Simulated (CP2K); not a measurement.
# C2H3FO (SMILES O/C=C\F): GFN1-xTB

What is the energy change on altering one bond length of C2H3FO at GFN1-xTB? 

Program for the calculation: CP2K 2026.2.

4 further runs of the same task are left out: 1 that didn't finish, 3 set aside as unsound or not needed.

### 1 The molecule

The species is C2H3FO (7 atoms), meant as a singlet with charge 0. As SMILES, `O/C=C\F`. Geometry: relaxed at GFN2-xTB. This is one conformer, not always the lowest.

Bond lengths: O1–C2 1.346 Å, C2–C3 1.325 Å, C3–F4 1.360 Å, O1–H5 0.968 Å, C2–H6 1.078 Å, C3–H7 1.074 Å. Angles: O1–C2–C3 125.9°, C2–C3–F4 120.4°, O1–C2–H6 113.2°, C3–C2–H6 120.8°, C2–O1–H5 109.3°, C2–C3–H7 126.3°, F4–C3–H7 113.2°.

### 2 Energy and gradient at GFN1-xTB

molecule.pdb reads:

```
HETATM    1 O    MOL A   1      -0.965   1.164  -0.168  1.00  0.00           O
HETATM    2 C    MOL A   1       0.070   0.498   0.378  1.00  0.00           C
HETATM    3 C    MOL A   1       0.497  -0.704   0.020  1.00  0.00           C
HETATM    4 F    MOL A   1      -0.120  -1.384  -0.983  1.00  0.00           F
HETATM    5 H    MOL A   1      -1.356   0.626  -0.871  1.00  0.00           H
HETATM    6 H    MOL A   1       0.554   1.042   1.173  1.00  0.00           H
HETATM    7 H    MOL A   1       1.321  -1.241   0.451  1.00  0.00           H
END
```

qs.inp reads:

```
&GLOBAL
 PROJECT_NAME qs
 RUN_TYPE ENERGY_FORCE
 PRINT_LEVEL MEDIUM
&END

&FORCE_EVAL
 METHOD Quickstep
 &DFT
  CHARGE 0
  MULTIPLICITY 1
  # Quickstep
  &QS
   METHOD XTB
   EPS_DEFAULT 1.0E-10
   &XTB
    GFN_TYPE 1
    CHECK_ATOMIC_CHARGES F
   &END
  &END
  # isolated system
  &POISSON
   PERIODIC NONE
   POISSON_SOLVER ANALYTIC
  &END
  # self-consistent field
  &SCF
   SCF_GUESS ATOMIC
   EPS_SCF 1.0E-06
   MAX_SCF 30
   &OT ON
    MINIMIZER DIIS
    PRECONDITIONER FULL_SINGLE_INVERSE
   &END
   &OUTER_SCF
    EPS_SCF 1.0E-06
    MAX_SCF 5
   &END
  &END
  # extra output
  &PRINT
   &MOMENTS
    PERIODIC F
    REFERENCE COM
    MAX_MOMENT 1
   &END
   &MO_CUBES
    NLUMO 3
    NHOMO -1
    WRITE_CUBE F
   &END
   &HIRSHFELD OFF
   &END
  &END
 &END
 &SUBSYS
  # vacuum box
  &CELL
   ABC [angstrom] 12.7 12.5 12.2
   PERIODIC NONE
  &END
  &TOPOLOGY
   COORD_FILE_NAME molecule.pdb
   COORD_FILE_FORMAT PDB
   CONN_FILE_FORMAT OFF
   &CENTER_COORDINATES
   &END
  &END
 &END
 &PRINT
  &FORCES ON
  &END
 &END
&END
```

The run is started by

```bash
$ OMP_NUM_THREADS=1 cp2k.psmp qs.inp > qs.out
```

The log of the run:

```text
CP2K| version string:                                       CP2K version 2026.2
[...]
 GLOBAL| Method name                                                        CP2K
[...]
 GLOBAL| Run type                                                   ENERGY_FORCE
[...]
                             - Atoms:                                          7
[...]
                             - Spherical basis functions:                     22
[...]
 Number of electrons:                                                         24
[...]
     1 OT DIIS     0.80E-01    0.0     0.10263213       -15.5510493487 -1.56E+01
[...]
    12 OT DIIS     0.80E-01    0.0     0.00000053       -15.6507711382 -6.77E-11
  *** SCF run converged in    12 steps ***
[...]
 TB_DIPOLE| Moment [Debye]          0.83008959       0.10669422       0.84140183
 TB_DIPOLE| Derivative [a.u.]       0.00000000       0.00000000       0.00000000
[...]
 ENERGY| Total FORCE_EVAL ( QS ) energy [hartree]            -15.650771138208437
 FORCES| Atomic forces [hartree/bohr]
 FORCES|   Atom     x               y               z               |f|
 FORCES|      1 -4.26380870E-03  1.08701405E-03 -3.30572490E-03   5.50358804E-03
 FORCES|      2  4.42373375E-03 -5.05272792E-03  1.03730601E-03   6.79525449E-03
 FORCES|      3 -6.21132862E-03  3.04934498E-04 -5.56830972E-03   8.34743442E-03
 FORCES|      4  2.03800681E-03  4.29336906E-03  4.56734968E-03   6.59144694E-03
 FORCES|      5 -1.34296780E-03 -5.02851638E-04 -1.57624509E-03   2.13095539E-03
 FORCES|      6  2.52962207E-03  2.17076609E-03  3.66737052E-03   4.95588739E-03
 FORCES|      7  2.82674248E-03 -2.30050413E-03  1.17825349E-03   3.83028375E-03
 FORCES| Sum     2.54136989E-16  1.34874750E-16  4.43438689E-16
 FORCES| Total atomic force                                       5.28596896E-16
[...]
```

It took 0.46 s on 1 thread of Arm Neoverse V1, shared host.

### 3 The distorted shape at the same level

molecule.pdb reads:

```
HETATM    1 O    MOL A   1      -0.750   1.402   0.183  1.00  0.00           O
HETATM    2 C    MOL A   1       0.286   0.736   0.729  1.00  0.00           C
HETATM    3 C    MOL A   1       0.712  -0.467   0.371  1.00  0.00           C
HETATM    4 F    MOL A   1      -0.120  -1.384  -0.983  1.00  0.00           F
HETATM    5 H    MOL A   1      -1.141   0.863  -0.520  1.00  0.00           H
HETATM    6 H    MOL A   1       0.770   1.280   1.524  1.00  0.00           H
HETATM    7 H    MOL A   1       1.537  -1.003   0.802  1.00  0.00           H
END
```

mol.inp reads:

```
&GLOBAL
   PROJECT mol
   RUN_TYPE ENERGY_FORCE
   PRINT_LEVEL MEDIUM
&END GLOBAL

&FORCE_EVAL
   METHOD Quickstep
   &DFT
      &QS
         METHOD XTB
         EPS_DEFAULT 1.0E-10
         &XTB
            GFN_TYPE 1
            CHECK_ATOMIC_CHARGES F
         &END XTB
      &END QS
      ! no periodic images
      &POISSON
         PERIODIC NONE
         POISSON_SOLVER ANALYTIC
      &END POISSON
      &SCF
         SCF_GUESS ATOMIC
         EPS_SCF 1.0E-06
         MAX_SCF 30
         &OT
            MINIMIZER DIIS
            PRECONDITIONER FULL_SINGLE_INVERSE
         &END OT
         &OUTER_SCF
            EPS_SCF 1.0E-06
            MAX_SCF 5
         &END OUTER_SCF
      &END SCF
      ! extra output
      &PRINT
         &MOMENTS
            PERIODIC F
            REFERENCE COM
            MAX_MOMENT 1
         &END MOMENTS
         &MO_CUBES
            NLUMO 3
            NHOMO -1
            WRITE_CUBE F
         &END MO_CUBES
         &HIRSHFELD OFF
         &END HIRSHFELD
      &END PRINT
   &END DFT
   ! structure
   &SUBSYS
      ! vacuum box
      &CELL
         ABC 12.7 12.8 12.5
         PERIODIC NONE
      &END CELL
      &TOPOLOGY
         COORD_FILE_NAME molecule.pdb
         COORD_FILE_FORMAT PDB
         CONN_FILE_FORMAT OFF
         &CENTER_COORDINATES
         &END CENTER_COORDINATES
      &END TOPOLOGY
   &END SUBSYS
   ! extra output
   &PRINT
      &FORCES ON
      &END FORCES
   &END PRINT
&END FORCE_EVAL
```

The run is started by

```bash
$ OMP_NUM_THREADS=1 cp2k.psmp -i mol.inp > mol.out 2>&1
```

The log of the run:

```text
CP2K| version string:                                       CP2K version 2026.2
[...]
 GLOBAL| Method name                                                        CP2K
[...]
 GLOBAL| Run type                                                   ENERGY_FORCE
[...]
                             - Atoms:                                          7
[...]
                             - Spherical basis functions:                     22
[...]
 Number of electrons:                                                         24
[...]
     1 OT DIIS     0.80E-01    0.0     0.14683422       -15.4059634374 -1.54E+01
[...]
    16 OT DIIS     0.80E-01    0.0     0.00000078       -15.5801691619 -3.67E-11
  *** SCF run converged in    16 steps ***
[...]
 TB_DIPOLE| Moment [Debye]          1.24787445       1.39567335       2.04310758
 TB_DIPOLE| Derivative [a.u.]       0.00000000       0.00000000       0.00000000
[...]
 ENERGY| Total FORCE_EVAL ( QS ) energy [hartree]            -15.580169161888278
 FORCES| Atomic forces [hartree/bohr]
 FORCES|   Atom     x               y               z               |f|
 FORCES|      1  6.42788049E-03 -1.72188375E-03  4.84836731E-03   8.23341951E-03
 FORCES|      2 -1.45969614E-02 -1.77639039E-02 -2.45569596E-02   3.36403304E-02
 FORCES|      3 -3.31924985E-02 -2.38201682E-02 -4.61082911E-02   6.16045200E-02
 FORCES|      4  4.26768447E-02  5.24727968E-02  7.28776665E-02   9.94276710E-02
 FORCES|      5 -1.47174098E-03 -1.83981552E-03 -2.54757723E-03   3.47002772E-03
 FORCES|      6  4.35076617E-03  7.57776492E-04  4.47777574E-03   6.28918652E-03
 FORCES|      7 -4.19429041E-03 -8.08480193E-03 -8.99098157E-03   1.27981969E-02
 FORCES| Sum     2.77555756E-17  1.56125113E-16 -2.37657116E-16
 FORCES| Total atomic force                                       2.85703216E-16
[...]
```

It took 0.46 s on 1 thread of Arm Neoverse V1, shared host.

### 4 Outcome

At GFN1-xTB:

| quantity | value |
| --- | --- |
| first shape: total energy | -15.65077 Eh |
| first shape: dipole moment (from atomic charges alone) | 1.19 D |
| first shape: HOMO energy | -11.56 eV |
| first shape: dispersion energy | -3.62 kJ/mol |
| first shape: largest force on an atom | 0.429 eV/Å |
| distorted shape: total energy | -15.58017 Eh |
| distorted shape: dipole moment (from atomic charges alone) | 2.77 D |
| distorted shape: HOMO energy | -12.41 eV |
| distorted shape: dispersion energy | -3.68 kJ/mol |
| distorted shape: largest force on an atom | 5.113 eV/Å |
| energy change with the C3–F4 bond stretched from 1.360 to 1.835 Å | 1.921 eV |

What this shows: With the C3–F4 bond stretched from 1.360 to 1.835 Å the energy rises by 1.92 eV (44 kcal/mol). The first shape isn't relaxed at this level, so the change isn't measured from a minimum. The largest force (first shape) is 0.43 eV/Å: the shape isn't a stationary point for this species at this level. The dipole (first shape) comes from point charges on the atoms alone, without atomic dipoles, so it is partial. The dipole (distorted shape) comes from point charges on the atoms alone, without atomic dipoles, so it is partial.
